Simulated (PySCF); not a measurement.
**One shape, several levels: doublet [H2S2]+**

We compute a comparison of 6 runs (U-r2SCAN/def2-TZVPP, U-revPBE/def2-TZVPP, UBHLYP/def2-TZVPP, UM06-L/def2-TZVPP, UPBE/def2-TZVPP, UPBE0/def2-TZVPP) of doublet [H2S2]+. 

The results are computed with PySCF 2.14.0.

## (1) The system as given

The species is [H2S2]+ (4 atoms), meant as a doublet with charge +1. As SMILES of the parent species, `SS`. Geometry: relaxed at PBE0-D4/def2-TZVP. That shape belongs to the parent species and isn't relaxed for this state.

Bond lengths: S1–S2 2.046 Å, S1–H3 1.347 Å, S2–H4 1.347 Å. Angles: S1–S2–H4 98.6°, S2–S1–H3 98.6°.

## (2) A single-point energy at U-r2SCAN/def2-TZVPP (run 1)

Contents of geometry.xyz:

```xyz
4

S      0.784480    -0.789210     0.166690
S      0.060220     1.121560     0.067360
H     -0.225420    -1.352590     0.856880
H     -0.619290     1.020250    -1.090950
```

Contents of job.py:

```python
from pyscf import gto, dft

molecule = gto.Mole()
molecule.atom = 'geometry.xyz'
molecule.basis = 'def2-tzvpp'
molecule.verbose = 4
molecule.charge = 1
molecule.spin = 1
molecule.max_memory = 1860
molecule.build()

myscf = dft.UKS(molecule)
myscf.xc = 'r2scan'
myscf.grids.level = 5
myscf.conv_tol = 1e-10
myscf.kernel()
if not myscf.converged:
    myscf = myscf.newton().run(myscf.mo_coeff, myscf.mo_occ)

e_final = myscf.e_tot
print(f'total energy: {e_final:.8f} hartree')
```

Command:

```console
$ OMP_NUM_THREADS=1 python job.py
```

The log of the run:

```text
PySCF version 2.14.0

[... 56 lines left out ...]
WARN: HOMO -0.279030905610311 >= LUMO -0.279030905610309
[... 54 lines left out ...]
converged SCF energy = -797.192110904263  <S^2> = 0.7567407  2S+1 = 2.0067294
total energy: -797.19211090 hartree
```

Run time: 60 s. Hardware: 1 thread of Arm Neoverse V2, shared host; peak memory 0.64 GiB.

## (3) A single-point energy at U-revPBE/def2-TZVPP (run 2)

Contents of start.xyz:

```xyz
4

S      0.784480    -0.789210     0.166690
S      0.060220     1.121560     0.067360
H     -0.225420    -1.352590     0.856880
H     -0.619290     1.020250    -1.090950
```

Contents of job.py:

```python
from pyscf import gto, dft

mol = gto.Mole()
mol.atom = 'start.xyz'
mol.max_memory = 1860
mol.charge = 1
mol.spin = 1
mol.basis = 'def2-tzvpp'
mol.verbose = 3
mol.build()

mf = dft.UKS(mol)
mf.xc = 'revpbe'
mf.conv_tol = 1e-10
mf.grids.level = 5
mf.kernel()
if not mf.converged:
    mf = mf.newton().run(mf.mo_coeff, mf.mo_occ)

e_tot = mf.e_tot
print('Final energy', e_tot)
```

Command:

```console
$ OMP_NUM_THREADS=1 python job.py
```

The log of the run:

```text
WARN: HOMO -0.270193150836489 >= LUMO -0.270193150836491

SCF not converged.
SCF energy = -797.113728724168 after 50 cycles  <S^2> = 0.75329373  2S+1 = 2.003291
converged SCF energy = -797.113728725821  <S^2> = 0.75329373  2S+1 = 2.003291
Final energy -797.1137287258214
```

It took 44 s on 1 thread of Arm Neoverse V2, shared host; peak memory 0.74 GiB.

## (4) The energy at UBHLYP/def2-TZVPP (run 3)

Contents of run.py:

```python
from pyscf import gto, dft

mol = gto.M(
    atom='''
S        0.784480      -0.789210       0.166690
S        0.060220       1.121560       0.067360
H       -0.225420      -1.352590       0.856880
H       -0.619290       1.020250      -1.090950
''',
    verbose=3,
    basis='def2-tzvpp',
    spin=1,
    charge=1,
    max_memory=1860,
)

mf = dft.UKS(mol, xc='bhandhlyp')
mf.grids.level = 5
mf.conv_tol = 1e-10
mf.kernel()
if not mf.converged:
    mf = mf.newton().run(mf.mo_coeff, mf.mo_occ)

e_tot = mf.e_tot
print('Final energy', e_tot)
```

Command:

```console
$ OMP_NUM_THREADS=1 python run.py
```

The log of the run:

```text
WARN: HOMO -0.290934904947882 >= LUMO -0.290934904947884

converged SCF energy = -797.237693528126  <S^2> = 0.76580118  2S+1 = 2.0157393
Final energy -797.2376935281259
```

Run time: 30 s. Hardware: 1 thread of Arm Neoverse V2, shared host; peak memory 0.58 GiB.

Runs 4 to 5 aren't shown in full; the table further down has their settings and results.

## (5) The energy at UPBE0/def2-TZVPP (run 6)

Contents of input.py:

```python
from pyscf import gto, dft

system = gto.M(
    atom='''
S      1.482452    -1.491391     0.314998
S      0.113799     2.119441     0.127292
H     -0.425982    -2.556025     1.619269
H     -1.170288     1.927993    -2.061597
''',
    basis='def2-tzvpp',
    verbose=4,
    spin=1,
    unit='bohr',
    charge=1,
    max_memory=1860,
)

myscf = dft.UKS(system, xc='pbe0')
myscf.conv_tol = 1e-10
myscf.grids.level = 5
myscf.kernel()
if not myscf.converged:
    myscf = myscf.newton().run(myscf.mo_coeff, myscf.mo_occ)

etot = myscf.e_tot
print(f'total energy: {etot:.8f} hartree')
```

Command:

```console
$ OMP_NUM_THREADS=1 python input.py
```

The log of the run:

```text
PySCF version 2.14.0

[... 52 lines left out ...]
WARN: HOMO -0.285473436202146 >= LUMO -0.285473436202148
[... 54 lines left out ...]
converged SCF energy = -796.967779875628  <S^2> = 0.75801537  2S+1 = 2.0079994
total energy: -796.96777988 hartree
```

It took 27 s on 1 thread of Arm Neoverse V2, shared host; peak memory 0.59 GiB.

## (6) All runs side by side

```
run                level  energy (Eh)  HOMO energy (eV)  LUMO energy (eV)   ⟨S²⟩  wall time
  1  U-r2SCAN/def2-TZVPP  -797.192111            -13.40            -13.16  0.757       60 s
  2  U-revPBE/def2-TZVPP  -797.113729            -13.25            -13.16  0.753       44 s
  3    UBHLYP/def2-TZVPP  -797.237694            -15.11            -11.33  0.766       30 s
  4    UM06-L/def2-TZVPP  -797.238770            -13.34            -13.19  0.754       90 s
  5      UPBE/def2-TZVPP  -796.911129            -13.29            -13.21  0.753       43 s
  6     UPBE0/def2-TZVPP  -796.967780            -14.28            -12.34  0.758       27 s
```

## (7) Outcome

```
                                 quantity          value
                      run 6: total energy  -796.96778 Eh
run 6: HOMO energy (highest over α and β)      -14.28 eV
 run 6: LUMO energy (lowest over α and β)      -12.34 eV
                              run 6: ⟨S²⟩          0.758
```

In words: Totals of different functionals can't be ranked against each other. All runs together took 4.9 min, the longest 90 s.
